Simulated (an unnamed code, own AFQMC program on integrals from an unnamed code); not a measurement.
## The Al3–Cl5 bond of C2H8AlCl2N, singlet, worked out

```xyz
14

C    -1.3384    0.0664   -1.2544
N    -0.1232    0.8129   -0.8990
Al    0.5992    0.5247    0.9811
C     1.0013   -1.3743    1.1636
Cl    2.2501    1.8877    0.8254
Cl   -1.0825    1.3082    2.0652
H    -2.1168    0.3003   -0.5161
H    -1.6997    0.3162   -2.2628
H    -1.1278   -1.0101   -1.2036
H    -0.2911    1.8205   -0.9623
H     0.6328    0.6241   -1.5617
H     0.0995   -2.0076    1.1225
H     1.4790   -1.5672    2.1388
H     1.7048   -1.7312    0.3922
```

The molecule and both fragments are relaxed with PBE0/def2-SVP; the fragments keep their bonds.

Basis def2-SVP. Only valence electrons are correlated. AFQMC by an in-house program on the Cholesky factors that the unnamed code writes for its CCSD(T) run. ph-AFQMC/CISD is guided by a CISD state made of CCSD amplitudes; releasing the constraint for a short imaginary time cuts its bias at the price of noise, slowly where states lie close. Uncertainties: one standard error, sampling alone.

Total energies in eV. CBS is CCSD(T) at the limit of def2-TZVPP/QZVPP (MP2 extrapolated, CCSD(T) minus MP2 added); the highest rung of each member is named.

Cautions: C₂H₈AlCl₂N (singlet): the released value is read at 0.63 1/Eh with a noise of 18 meV, more than in the cases checked, later times being too noisy (meV from the phaseless value at times in 1/Eh: 2 ± 18 at 0.21, -12 ± 23 at 0.42, 5 ± 18 at 0.63, -11 ± 23 at 0.90); C₂H₈AlClN (doublet): the released value is read at 0.90 1/Eh with a noise of 21 meV, more than in the cases checked (meV from the phaseless value at times in 1/Eh: -5 ± 15 at 0.21, -4 ± 12 at 0.42, -2 ± 17 at 0.63, -17 ± 21 at 0.90).

```json
{"member": "C₂H₈AlClN, doublet", "count": "+1", "CCSD(T)/def2-SVP": "-22769.2636", "highest rung in def2-SVP": "-22769.3394 ± 0.0215", "which": "released AFQMC", "CCSD(T)/CBS": "-22789.0575"}
{"member": "Cl (doublet)", "count": "+1", "CCSD(T)/def2-SVP": "-12502.1624", "highest rung in def2-SVP": "-12502.1710", "which": "FCI", "CCSD(T)/CBS": "-12509.3370"}
{"member": "C₂H₈AlCl₂N, singlet", "count": "-1", "CCSD(T)/def2-SVP": "-35276.7501", "highest rung in def2-SVP": "-35276.8138 ± 0.0176", "which": "released AFQMC", "CCSD(T)/CBS": "-35304.0551"}
```

Question: Work out the best estimate of the bond energy: the CCSD(T)/CBS difference plus the step from CCSD(T) to the highest rung.

Answer: Sums with the counts: CCSD(T)/CBS 5.6606 eV, highest rung 5.3034 eV, CCSD(T)/def2-SVP 5.3241 eV. The step is 5.3034 − 5.3241 = -0.0207 eV, so the best estimate is 5.6606 + (-0.0207) = 5.6399 eV, with sampling noise 0.028 eV. The step is under twice that noise, so its sign is open. The basis set is worth 0.337 eV of it. Zero-point, core-correlation and spin–orbit terms aren't in it. Past Ne the Hartree–Fock part of each CBS total tends to overshoot, since the cores don't follow the formula; that largely cancels in the difference.

Best estimates are given only where the step beyond CCSD(T) is under 0.3 eV and no member's determinant is very poor (T1 over 0.05, or 0.07 for open shells, ⟨S²⟩ too high by 0.3, two states mixed), so the hardest cases are missing from such tables.

Each member of a difference takes its own highest rung, so a best estimate needn't equal the limit plus the step of one row. Released energies are given only where the last usable release times agree within the noise; a slower fall can still hide under it.

Cost (inputs of 13 to 14 atoms), wall time on AMD EPYC 7R13 (Zen 3), for example: PBE/def2-SVP in the unnamed code (2 runs), 6 to 8 s each on one thread; PBE0/def2-SVP in the unnamed code (2 runs), 8 to 11 s each on one thread; CCSD(T)/def2-SVP in the unnamed code (2 runs), 6.5 to 13 s each on one NVIDIA H100 GPU, with one thread. The hosts and some GPUs were shared, and the unnamed code was a development build.
